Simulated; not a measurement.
**CF₄+ (doublet): geometry and frequencies at several levels**

Aim: geometry and frequencies at several levels, for CF₄+ (doublet), with the cost of each level. Charge +1. Spin multiplicity 2.

Method: the levels named in each step.

**1. The structure to begin with**

Bond lengths: F1–C2 1.326 Å, C2–F3 1.325 Å, C2–F4 1.326 Å, C2–F5 1.325 Å. Angles: F1–C2–F3 109.6°, F1–C2–F4 109.4°, F1–C2–F5 109.4°, F3–C2–F4 109.4°, F3–C2–F5 109.5°, F4–C2–F5 109.5°.

Coordinates:

```xyz
5

F    -0.0305   -1.0398   -0.8214
C     0.0001    0.0005   -0.0002
F    -0.1457    1.1191   -0.6952
F    -0.9856   -0.1032    0.8802
F     1.1619    0.0239    0.6374
```

**2. A rough first relaxation, PBE-D4/def2-SVP**

input.yaml reads:

```yaml
crystal:
  periodic: [false, false, false]
  atoms:
    - { symbol: F, position_ang: [-0.03053, -1.03978, -0.82144] }
    - { symbol: C, position_ang: [0.00014, 0.0005, -0.00022] }
    - { symbol: F, position_ang: [-0.14565, 1.11909, -0.69519] }
    - { symbol: F, position_ang: [-0.98563, -0.10324, 0.88019] }
    - { symbol: F, position_ang: [1.16191, 0.02389, 0.63737] }
magnetization:
  spin_polarized: true
  initial_magnetization: 1
total_charge: 1
basis:
  gaussian: { orbitals: def2-SVP }
hamiltonian:
  xc: pbe
  dispersion: d4
relax:
  f_tol: 0.03
  max_steps: 200
```

Launch:

```
dft run input.yaml --threads 2 --pin off --max-ram 5120MiB --backend cpu --events-out ev --progress --plain --runs-dir out
```

Output, cut to the lines that bear on the results:

```text
Warning: RAYON_NUM_THREADS=2 ignored (pool sized by the plan → 2); use --threads N
[...]
Functional definition: PBE
[...]
750 factors; their error is unknown
[...]
mean field -11870.10592494 eV, -436.2183468948 hartree, gradient 3.0e-6 eV, S^2 0.751339; 12 other end points of the search recorded, 0 dependent functions left out
[...]
reference -11870.10593484 eV, -436.2183472586 hartree; 21, 20 occupied and 49, 50 virtual orbitals, 750 factors
relax step   1: F+E_penalty+E_count = -11870.15580632 eV  Δ(F+E_penalty+E_count) = +0.000e0 eV  max|allowed force component| = 5.205e-1 eV/Å  Δτ_max = 0.0000 Å  (302 SCF iters, accepted)
[...]
relax step   3: F+E_penalty+E_count = -11870.18337552 eV  Δ(F+E_penalty+E_count) = -9.545e-3 eV  max|allowed force component| = 1.223e-2 eV/Å  Δτ_max = 0.0214 Å  (79 SCF iters, accepted)
[...]
relax step   4: F+E_penalty+E_count = -11870.18338600 eV  Δ(F+E_penalty+E_count) = -1.047e-5 eV  max|allowed force component| = 3.373e-3 eV/Å  Δτ_max = 0.0007 Å  (63 SCF iters, accepted)
750 factors; their error is unknown
[...]
mean field -11870.13355774 eV, -436.2193623816 hartree, gradient 1.7e-5 eV, S^2 0.751325; 6 other end points of the search recorded, 0 dependent functions left out
[...]
reference -11870.13356764 eV, -436.2193627452 hartree; 21, 20 occupied and 49, 50 virtual orbitals, 750 factors
Total energy: -11870.18339589 eV, -436.2211938996 hartree
Atom 0 at    -0.026831    -1.066018    -0.799183 Å, force     0.000041     0.000615     0.000398 eV/Å
Atom 1 at     0.000123     0.000322     0.000108 Å, force    -0.000979    -0.003373     0.001373 eV/Å
Atom 2 at    -0.143857     1.142987    -0.670168 Å, force     0.000040     0.001969    -0.000791 eV/Å
Atom 3 at    -1.013616    -0.103864     0.859203 Å, force     0.000747     0.000321    -0.000788 eV/Å
Atom 4 at     1.184421     0.027033     0.610750 Å, force     0.000152     0.000468    -0.000191 eV/Å
Dipole moment:    -0.000032    -0.000086    -0.000013 e Å
```

It took 28 s on 2 threads of Intel Xeon at 2.50GHz (Skylake/Cascade Lake), shared host; peak memory 0.16 GiB.

Relaxation path:

```
step  E - E(step 1) (eV)  largest force component (eV/Å)
   1              0.0000                          0.5205
   2             -0.0180                          0.2481
   3             -0.0276                          0.0122
   4             -0.0276                          0.0034
```

Step 1 is the start.

Before: Bond lengths: F1–C2 1.326 Å, C2–F3 1.325 Å, C2–F4 1.326 Å, C2–F5 1.325 Å. Angles: F1–C2–F3 109.6°, F1–C2–F4 109.4°, F1–C2–F5 109.4°, F3–C2–F4 109.4°, F3–C2–F5 109.5°, F4–C2–F5 109.5°.

After: Bond lengths: F1–C2 1.333 Å, C2–F3 1.333 Å, C2–F4 1.333 Å, C2–F5 1.333 Å. Angles: F1–C2–F3 112.5°, F1–C2–F4 108.0°, F1–C2–F5 108.0°, F3–C2–F4 108.0°, F3–C2–F5 108.0°, F4–C2–F5 112.5°.

**3. Relaxation, HF/STO-3G**

input.yaml reads:

```yaml
crystal:
  periodic: [false, false, false]
  atoms:
    - { symbol: F, position_ang: [-0.02683108, -1.06601811, -0.79918282] }
    - { symbol: C, position_ang: [0.00012307, 0.00032238, 0.00010837] }
    - { symbol: F, position_ang: [-0.14385669, 1.14298694, -0.67016801] }
    - { symbol: F, position_ang: [-1.01361601, -0.10386446, 0.85920277] }
    - { symbol: F, position_ang: [1.18442072, 0.02703325, 0.61074968] }
magnetization:
  spin_polarized: true
  initial_magnetization: 1
total_charge: 1
basis:
  gaussian: { orbitals: STO-3G }
hamiltonian:
  xc: hf
relax:
  f_tol: 0.002
  max_steps: 150
```

Launch:

```
dft run input.yaml --threads 2 --pin off --max-ram 5120MiB --backend cpu --events-out ev --progress --plain --runs-dir out
```

Output, cut to the lines that bear on the results:

```text
Warning: RAYON_NUM_THREADS=2 ignored (pool sized by the plan → 2); use --threads N
[...]
Functional definition: HF
[...]
391 factors; integrals over basis functions are off by at most 4.3e-6 eV
[...]
mean field -11677.88429870 eV, -429.1543324230 hartree, gradient 2.4e-6 eV, S^2 0.755238; 4 other end points of the search recorded, 0 dependent functions left out
[...]
reference -11677.88429870 eV, -429.1543324230 hartree; 21, 20 occupied and 4, 5 virtual orbitals, 391 factors
relax step   1: F+E_penalty+E_count = -11677.88429870 eV  Δ(F+E_penalty+E_count) = +0.000e0 eV  max|allowed force component| = 1.115e1 eV/Å  Δτ_max = 0.0000 Å  (573 SCF iters, accepted)
[...]
relax step   4: F+E_penalty+E_count = -11680.19673789 eV  Δ(F+E_penalty+E_count) = -1.082e-1 eV  max|allowed force component| = 2.950e-1 eV/Å  Δτ_max = 0.0684 Å  (106 SCF iters, accepted)
[...]
391 factors; integrals over basis functions are off by at most 5.0e-6 eV
[...]
mean field -11680.20495382 eV, -429.2396149257 hartree, gradient 6.2e-6 eV, S^2 0.753711; 4 other end points of the search recorded, 0 dependent functions left out
[...]
reference -11680.20495382 eV, -429.2396149257 hartree; 21, 20 occupied and 4, 5 virtual orbitals, 391 factors
Total energy: -11680.20495382 eV, -429.2396149257 hartree
Atom 0 at    -0.042865    -1.219975    -0.956390 Å, force    -0.000141    -0.000536    -0.000290 eV/Å
Atom 1 at     0.008249     0.206556     0.161057 Å, force     0.001867    -0.001741    -0.000177 eV/Å
Atom 2 at    -0.149429     1.142988    -0.741847 Å, force    -0.000453     0.000972     0.000187 eV/Å
Atom 3 at    -1.024899    -0.136364     0.891949 Å, force    -0.000441     0.000603     0.000216 eV/Å
Atom 4 at     1.209184     0.007255     0.645940 Å, force    -0.000832     0.000702     0.000065 eV/Å
Dipole moment:    -0.000427    -0.083281    -0.067795 e Å
```

It took 18 s on 2 threads of Intel Xeon at 2.50GHz (Skylake/Cascade Lake), shared host; peak memory 0.11 GiB.

The steps of the relaxation:

| step | E - E(step 1) (eV) | largest force component (eV/Å) |
| --- | --- | --- |
| 1 | 0.0000 | 11.1546 |
| 2 | -1.4464 | 5.9926 |
| 3 | -2.2042 | 1.2928 |
| 4 | -2.3124 | 0.2950 |
| 5 | -2.2867 | 1.5595 |
| 6 | -2.3199 | 0.0955 |
| 7 | -2.3193 | 0.2757 |
| 8 | -2.3205 | 0.0310 |
| 9 | -2.3206 | 0.0052 |
| 10 | -2.3204 | 0.0542 |
| 11 | -2.3206 | 0.0061 |
| 12 | -2.3207 | 0.0019 |

Step 1 is the start. Steps 5, 7, 10, 11 were tried and not accepted.

Before: Bond lengths: F1–C2 1.333 Å, C2–F3 1.333 Å, C2–F4 1.333 Å, C2–F5 1.333 Å. Angles: F1–C2–F3 112.5°, F1–C2–F4 108.0°, F1–C2–F5 108.0°, F3–C2–F4 108.0°, F3–C2–F5 108.0°, F4–C2–F5 112.5°.

After: Bond lengths: C2–F3 1.310 Å, C2–F4 1.311 Å, C2–F5 1.310 Å. Angles: F3–C2–F4 118.4°, F3–C2–F5 118.3°, F4–C2–F5 118.4°.

**4. Frequencies, HF/STO-3G**

input.yaml reads:

```yaml
crystal:
  periodic: [false, false, false]
  atoms:
    - { symbol: F, position_ang: [-0.0428648, -1.21997499, -0.95639026] }
    - { symbol: C, position_ang: [0.00824916, 0.20655589, 0.16105716] }
    - { symbol: F, position_ang: [-0.14942933, 1.1429879, -0.7418465] }
    - { symbol: F, position_ang: [-1.02489939, -0.13636353, 0.89194948] }
    - { symbol: F, position_ang: [1.20918437, 0.00725473, 0.64594011] }
magnetization:
  spin_polarized: true
  initial_magnetization: 1
total_charge: 1
basis:
  gaussian: { orbitals: STO-3G }
hamiltonian:
  xc: hf
phonons: {}
```

Launch:

```
dft run input.yaml --threads 2 --pin off --max-ram 5120MiB --backend cpu --events-out ev --progress --plain --runs-dir out
```

Output, cut to the lines that bear on the results:

```text
Warning: RAYON_NUM_THREADS=2 ignored (pool sized by the plan → 2); use --threads N
[...]
[... 1 set-up line as earlier in the session ...]
[...]
384 factors; integrals over basis functions are off by at most 5.7e-6 eV
[...]
mean field -11680.20493354 eV, -429.2396141803 hartree, gradient 2.9e-10 eV, S^2 0.753711; 3 other end points of the search recorded, 0 dependent functions left out
[...]
reference -11680.20493354 eV, -429.2396141803 hartree; 21, 20 occupied and 4, 5 virtual orbitals, 384 factors
[...]
384 factors; integrals over basis functions are off by at most 5.7e-6 eV
mean field -11680.20492857 eV, -429.2396139976 hartree, gradient 8.9e-6 eV, S^2 0.753711; 0 other end points of the search recorded, 0 dependent functions left out
[...]
reference -11680.20492857 eV, -429.2396139976 hartree; 21, 20 occupied and 4, 5 virtual orbitals, 384 factors
[...]
384 factors; integrals over basis functions are off by at most 5.7e-6 eV
[...]
384 factors; integrals over basis functions are off by at most 5.7e-6 eV
mean field -11680.20489204 eV, -429.2396126551 hartree, gradient 3.0e-6 eV, S^2 0.753703; 0 other end points of the search recorded, 0 dependent functions left out
[...]
reference -11680.20489204 eV, -429.2396126551 hartree; 21, 20 occupied and 4, 5 virtual orbitals, 384 factors
Total energy: -11680.20493354 eV, -429.2396141803 hartree
Atom 0 at    -0.042865    -1.219975    -0.956390 Å, force    -0.000141    -0.000580    -0.000339 eV/Å
Atom 1 at     0.008249     0.206556     0.161057 Å, force     0.001862    -0.001735    -0.000180 eV/Å
Atom 2 at    -0.149429     1.142988    -0.741846 Å, force    -0.000455     0.000987     0.000181 eV/Å
Atom 3 at    -1.024899    -0.136364     0.891949 Å, force    -0.000447     0.000616     0.000246 eV/Å
Atom 4 at     1.209184     0.007255     0.645940 Å, force    -0.000819     0.000711     0.000091 eV/Å
Dipole moment:    -0.000427    -0.083281    -0.067795 e Å
Vibrations: 125.37 277.37 416.01 518.16 518.65 684.41 996.84 1640.50 1651.67 cm⁻¹, zero-point energy 0.423343 eV
```

Wall time 19 s (2 threads of Intel Xeon at 2.50GHz (Skylake/Cascade Lake), shared host); peak memory 0.1 GiB.

Harmonic frequencies (cm⁻¹; negative: imaginary): 125, 277, 416, 518, 519, 684, 997, 1640, 1652.

**5. Relaxation, HF/6-31G***

input.yaml reads:

```yaml
crystal:
  periodic: [false, false, false]
  atoms:
    - { symbol: F, position_ang: [-0.02683108, -1.06601811, -0.79918282] }
    - { symbol: C, position_ang: [0.00012307, 0.00032238, 0.00010837] }
    - { symbol: F, position_ang: [-0.14385669, 1.14298694, -0.67016801] }
    - { symbol: F, position_ang: [-1.01361601, -0.10386446, 0.85920277] }
    - { symbol: F, position_ang: [1.18442072, 0.02703325, 0.61074968] }
magnetization:
  spin_polarized: true
  initial_magnetization: 1
total_charge: 1
basis:
  gaussian: { orbitals: "6-31G*" }
hamiltonian:
  xc: hf
relax:
  f_tol: 0.002
  max_steps: 150
```

Launch:

```
dft run input.yaml --threads 2 --pin off --max-ram 5120MiB --backend cpu --events-out ev --progress --plain --runs-dir out
```

Output, cut to the lines that bear on the results:

```text
Warning: RAYON_NUM_THREADS=2 ignored (pool sized by the plan → 2); use --threads N
[...]
[... 1 set-up line as earlier in the session ...]
[...]
705 factors; integrals over basis functions are off by at most 1.6e-4 eV
[...]
mean field -11838.76242113 eV, -435.0664943751 hartree, gradient 8.5e-8 eV, S^2 0.756473; 2 other end points of the search recorded, 0 dependent functions left out
[...]
reference -11838.76242113 eV, -435.0664943751 hartree; 21, 20 occupied and 54, 55 virtual orbitals, 705 factors
relax step   1: F+E_penalty+E_count = -11838.76242113 eV  Δ(F+E_penalty+E_count) = +0.000e0 eV  max|allowed force component| = 1.054e1 eV/Å  Δτ_max = 0.0000 Å  (324 SCF iters, accepted)
[...]
relax step   4: F+E_penalty+E_count = -11841.60881185 eV  Δ(F+E_penalty+E_count) = -6.633e-1 eV  max|allowed force component| = 1.274e0 eV/Å  Δτ_max = 0.1949 Å  (124 SCF iters, accepted)
[...]
705 factors; integrals over basis functions are off by at most 1.6e-4 eV
[...]
mean field -11841.89596784 eV, -435.1816500928 hartree, gradient 1.5e-10 eV, S^2 0.753120; 4 other end points of the search recorded, 0 dependent functions left out
[...]
reference -11841.89596784 eV, -435.1816500928 hartree; 21, 20 occupied and 54, 55 virtual orbitals, 705 factors
Total energy: -11841.89596784 eV, -435.1816500928 hartree
Atom 0 at     0.029788    -1.005075    -0.847340 Å, force     0.000904     0.000228     0.000302 eV/Å
Atom 1 at     0.371880     0.039769    -0.325035 Å, force    -0.000786    -0.001579    -0.000825 eV/Å
Atom 2 at    -0.077194     1.096580    -0.728330 Å, force     0.000151     0.001272    -0.000092 eV/Å
Atom 3 at    -1.522711    -0.162027     1.333517 Å, force     0.000305     0.000095     0.000363 eV/Å
Atom 4 at     1.198477     0.031213     0.567898 Å, force    -0.000574    -0.000015     0.000252 eV/Å
Dipole moment:     0.324318     0.034934    -0.282386 e Å
```

Wall time 72 s (2 threads of Intel Xeon at 2.50GHz (Skylake/Cascade Lake), shared host); peak memory 0.2 GiB.

The steps of the relaxation:

| step | energy from step 1 (eV) | largest force component (eV/Å) |
| --- | --- | --- |
| 1 | 0.0000 | 10.5399 |
| 2 | -1.0942 | 6.1620 |
| 3 | -2.1831 | 2.4874 |
| 4 | -2.8464 | 1.2739 |
| 5 | -3.0679 | 0.7691 |
| 6 | -2.3232 | 4.0103 |
| 7 | -3.1176 | 0.5236 |
| 8 | -3.1296 | 0.2801 |
| 9 | -3.1335 | 0.0211 |
| 10 | -3.1335 | 0.0130 |
| 11 | -3.1335 | 0.0226 |
| 12 | -3.1335 | 0.0141 |
| 13 | -3.1335 | 0.0036 |
| 14 | -3.1335 | 0.0016 |

Step 1 is the start. Step 6 was tried and not accepted.

Before: Bond lengths: F1–C2 1.333 Å, C2–F3 1.333 Å, C2–F4 1.333 Å, C2–F5 1.333 Å. Angles: F1–C2–F3 112.5°, F1–C2–F4 108.0°, F1–C2–F5 108.0°, F3–C2–F4 108.0°, F3–C2–F5 108.0°, F4–C2–F5 112.5°.

After: Bond lengths: F1–C2 1.217 Å, C2–F3 1.217 Å, C2–F5 1.217 Å. Angles: F1–C2–F3 120.0°, F1–C2–F5 120.0°, F3–C2–F5 120.0°.

**6. Frequencies, HF/6-31G***

input.yaml reads:

```yaml
crystal:
  periodic: [false, false, false]
  atoms:
    - { symbol: F, position_ang: [0.02978778, -1.00507527, -0.84734048] }
    - { symbol: C, position_ang: [0.37188026, 0.03976947, -0.32503503] }
    - { symbol: F, position_ang: [-0.07719424, 1.09658008, -0.7283302] }
    - { symbol: F, position_ang: [-1.52271103, -0.16202713, 1.33351747] }
    - { symbol: F, position_ang: [1.19847724, 0.03121284, 0.56789823] }
magnetization:
  spin_polarized: true
  initial_magnetization: 1
total_charge: 1
basis:
  gaussian: { orbitals: "6-31G*" }
hamiltonian:
  xc: hf
phonons: {}
```

Launch:

```
dft run input.yaml --threads 2 --pin off --max-ram 5120MiB --backend cpu --events-out ev --progress --plain --runs-dir out
```

Output, cut to the lines that bear on the results:

```text
Warning: RAYON_NUM_THREADS=2 ignored (pool sized by the plan → 2); use --threads N
[...]
[... 1 set-up line as earlier in the session ...]
[...]
700 factors; integrals over basis functions are off by at most 2.1e-4 eV
[...]
mean field -11841.89599397 eV, -435.1816510531 hartree, gradient 2.6e-10 eV, S^2 0.753120; 3 other end points of the search recorded, 0 dependent functions left out
[...]
reference -11841.89599397 eV, -435.1816510531 hartree; 21, 20 occupied and 54, 55 virtual orbitals, 700 factors
[...]
700 factors; integrals over basis functions are off by at most 2.1e-4 eV
mean field -11841.89595834 eV, -435.1816497435 hartree, gradient 1.0e-6 eV, S^2 0.753120; 0 other end points of the search recorded, 0 dependent functions left out
[...]
reference -11841.89595834 eV, -435.1816497435 hartree; 21, 20 occupied and 54, 55 virtual orbitals, 700 factors
[...]
700 factors; integrals over basis functions are off by at most 2.1e-4 eV
[...]
700 factors; integrals over basis functions are off by at most 2.1e-4 eV
mean field -11841.89585666 eV, -435.1816460070 hartree, gradient 2.1e-6 eV, S^2 0.753120; 0 other end points of the search recorded, 0 dependent functions left out
[...]
reference -11841.89585666 eV, -435.1816460070 hartree; 21, 20 occupied and 54, 55 virtual orbitals, 700 factors
Total energy: -11841.89599397 eV, -435.1816510531 hartree
Atom 0 at     0.029788    -1.005075    -0.847340 Å, force     0.000875     0.000247     0.000317 eV/Å
Atom 1 at     0.371880     0.039769    -0.325035 Å, force    -0.000728    -0.001581    -0.000838 eV/Å
Atom 2 at    -0.077194     1.096580    -0.728330 Å, force     0.000120     0.001250    -0.000077 eV/Å
Atom 3 at    -1.522711    -0.162027     1.333517 Å, force     0.000341     0.000101     0.000331 eV/Å
Atom 4 at     1.198477     0.031213     0.567898 Å, force    -0.000607    -0.000017     0.000266 eV/Å
Dipole moment:     0.324318     0.034934    -0.282386 e Å
Vibrations: 31.52 97.02 130.62 629.65 631.12 854.52 1144.78 1815.65 1847.87 cm⁻¹, zero-point energy 0.445273 eV
```

Wall time 68 s (2 threads of Intel Xeon at 2.50GHz (Skylake/Cascade Lake), shared host); peak memory 0.21 GiB.

Harmonic frequencies (cm⁻¹; negative: imaginary): 32, 97, 131, 630, 631, 855, 1145, 1816, 1848.

**7. Relaxation, LDA/def2-SVP**

input.yaml reads:

```yaml
crystal:
  periodic: [false, false, false]
  atoms:
    - { symbol: F, position_ang: [-0.02683108, -1.06601811, -0.79918282] }
    - { symbol: C, position_ang: [0.00012307, 0.00032238, 0.00010837] }
    - { symbol: F, position_ang: [-0.14385669, 1.14298694, -0.67016801] }
    - { symbol: F, position_ang: [-1.01361601, -0.10386446, 0.85920277] }
    - { symbol: F, position_ang: [1.18442072, 0.02703325, 0.61074968] }
magnetization:
  spin_polarized: true
  initial_magnetization: 1
total_charge: 1
basis:
  gaussian: { orbitals: def2-SVP }
hamiltonian:
  xc: lda
relax:
  f_tol: 0.002
  max_steps: 150
```

Launch:

```
dft run input.yaml --threads 2 --pin off --max-ram 5120MiB --backend cpu --events-out ev --progress --plain --runs-dir out
```

Output, cut to the lines that bear on the results:

```text
Warning: RAYON_NUM_THREADS=2 ignored (pool sized by the plan → 2); use --threads N
[...]
Functional definition: SPW92
[...]
750 factors; their error is unknown
[...]
mean field -11803.37431665 eV, -433.7660055223 hartree, gradient 1.4e-5 eV, S^2 0.751010; 4 other end points of the search recorded, 0 dependent functions left out
[...]
reference -11803.37432616 eV, -433.7660058719 hartree; 21, 20 occupied and 49, 50 virtual orbitals, 750 factors
relax step   1: F+E_penalty+E_count = -11803.37431665 eV  Δ(F+E_penalty+E_count) = +0.000e0 eV  max|allowed force component| = 8.381e-1 eV/Å  Δτ_max = 0.0000 Å  (196 SCF iters, accepted)
[...]
relax step   5: F+E_penalty+E_count = -11803.40852474 eV  Δ(F+E_penalty+E_count) = -1.641e-5 eV  max|allowed force component| = 2.323e-3 eV/Å  Δτ_max = 0.0007 Å  (64 SCF iters, accepted)
[...]
relax step   6: F+E_penalty+E_count = -11803.40852481 eV  Δ(F+E_penalty+E_count) = -6.987e-8 eV  max|allowed force component| = 1.822e-3 eV/Å  Δτ_max = 0.0000 Å  (52 SCF iters, accepted)
750 factors; their error is unknown
[...]
mean field -11803.40852481 eV, -433.7672626492 hartree, gradient 1.5e-5 eV, S^2 0.750972; 6 other end points of the search recorded, 0 dependent functions left out
[...]
reference -11803.40853434 eV, -433.7672629993 hartree; 21, 20 occupied and 49, 50 virtual orbitals, 750 factors
Total energy: -11803.40853434 eV, -433.7672629993 hartree
Atom 0 at    -0.026247    -1.053078    -0.787254 Å, force     0.000087     0.000615     0.000229 eV/Å
Atom 1 at     0.000079     0.000183     0.000138 Å, force    -0.000600    -0.001822     0.000215 eV/Å
Atom 2 at    -0.141811     1.128920    -0.659783 Å, force     0.000033     0.000678    -0.000289 eV/Å
Atom 3 at    -1.001451    -0.102445     0.846517 Å, force     0.000315     0.000271    -0.000194 eV/Å
Atom 4 at     1.169670     0.026878     0.601092 Å, force     0.000165     0.000258     0.000039 eV/Å
Dipole moment:    -0.000007    -0.000018    -0.000003 e Å
```

It took 15 s on 2 threads of Intel Xeon at 2.50GHz (Skylake/Cascade Lake), shared host; peak memory 0.15 GiB.

The steps of the relaxation:

| step | energy from step 1 (eV) | largest force component (eV/Å) |
| --- | --- | --- |
| 1 | 0.0000 | 0.8381 |
| 2 | -0.0287 | 0.3399 |
| 3 | -0.0342 | 0.0177 |
| 4 | -0.0336 | 0.0484 |
| 5 | -0.0342 | 0.0023 |
| 6 | -0.0342 | 0.0018 |

Step 1 is the start. Step 4 was tried and not accepted.

Before: Bond lengths: F1–C2 1.333 Å, C2–F3 1.333 Å, C2–F4 1.333 Å, C2–F5 1.333 Å. Angles: F1–C2–F3 112.5°, F1–C2–F4 108.0°, F1–C2–F5 108.0°, F3–C2–F4 108.0°, F3–C2–F5 108.0°, F4–C2–F5 112.5°.

After: Bond lengths: F1–C2 1.315 Å, C2–F3 1.315 Å, C2–F4 1.315 Å, C2–F5 1.315 Å. Angles: F1–C2–F3 112.6°, F1–C2–F4 107.9°, F1–C2–F5 107.9°, F3–C2–F4 107.9°, F3–C2–F5 107.9°, F4–C2–F5 112.6°.

(Part 1 of 2 ends here.)
